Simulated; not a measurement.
The gradient vanishes at this geometry of BCl3 (point group D3h).

```xyz
4

B      0.0000     0.0000     0.0000
Cl     1.6724    -0.2770    -0.4222
Cl    -0.6551    -0.6836     1.4682
Cl    -1.0174     0.9605    -1.0460
```
Charge 0, spin multiplicity 1.

Is this stationary point a minimum or a saddle point for B3LYP (VWN5)/def2-TZVP, restricted? Give the evidence from the Hessian.

Minimum. Harmonic wavenumbers (cm⁻¹): 252, 252, 456, 464, 942, 942.
